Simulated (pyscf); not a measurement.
**Multi-bond step: H₂C⁺–CH₃ -> HC⁺=CH₂ + H₂**

Gas phase, singlet surface, charge 1. Bonds broken: C1–H3, C2–H4, C2–H6. Bonds formed: C1–H4, H3–H6. Single points on ωB97X-D3(BJ)/def2-SVP structures (PySCF, gas phase).

Transition state (Å):

```xyz
7

C     -0.0675     0.0121    -0.2420
C     -1.0925    -0.9681    -0.8089
H      0.2517     0.3484     0.8800
H     -0.8108     0.8532    -0.2244
H      0.8296     0.1982    -0.8486
H      0.0415    -0.6744     0.6961
H     -1.7113    -1.3814     0.0225
```

One imaginary mode, 691i cm⁻¹; descent along it reached the two sides named.

```tsv
bond	change	reactant side (Å)	saddle	product side
C1–H3	breaks	1.099	1.214	3.1
C2–H4	breaks	1.098	1.933	2.067
C2–H6	breaks	1.310	1.907	3.7
C1–H4	forms	2.162	1.123	1.111
H3–H6	forms	1.936	1.060	0.761
```

Electronic energies relative to the reactant's lowest minimum found (eV):

| level | barrier | reaction energy | reverse barrier |
|---|---|---|---|
| ωB97X-D3(BJ)/def2-TZVP | 5.13 | +2.81 | 2.32 |
| PBE/def2-TZVP | 4.94 | +2.74 | 2.20 |
| r²SCAN/def2-TZVP | 5.04 | +2.76 | 2.28 |
| B3LYP-D3(BJ)/def2-TZVP | 5.06 | +2.63 | 2.43 |
| PBE0-D3(BJ)/def2-TZVP | 5.09 | +2.94 | 2.15 |
| M06-2X/def2-TZVP | 5.13 | +2.76 | 2.37 |
| ωB97M-D3(BJ)/def2-TZVP | 5.06 | +2.72 | 2.34 |
| HF/def2-TZVP | 5.31 | +2.59 | 2.72 |

With ωB97M-D3(BJ)/def2-TZVP energies and thermal terms (ideal gas, 1 atm, RRHO with modes under 100 cm⁻¹ raised to 100, one conformer, R ln 2 for chiral ones without a mode under 150 cm⁻¹), in eV:

| T (K) | ΔH‡ | ΔG‡ | ΔH | ΔG |
|---|---|---|---|---|
| 298 | 4.86 | 4.81 | +2.39 | +1.99 |
| 600 | 4.88 | 4.74 | +2.46 | +1.55 |
| 900 | 4.88 | 4.68 | +2.48 | +1.09 |
| 1200 | 4.87 | 4.61 | +2.48 | +0.63 |

The minimum written H₂C⁺–CH₃ is the hydrogen-bridged ethyl cation, in which one H is shared by both carbons in a three-centre bond. The product HC⁺=CH₂ is the open vinyl cation, not its hydrogen-bridged form. One saddle was located; it need not be the lowest between these sides. The saddle was located with a restricted solution that is unstable towards spin polarisation, so a lower, spin-polarised solution exists at that geometry and the barriers are less safe. The restricted solutions of both cations are stable, so the reaction energies don't share this problem.
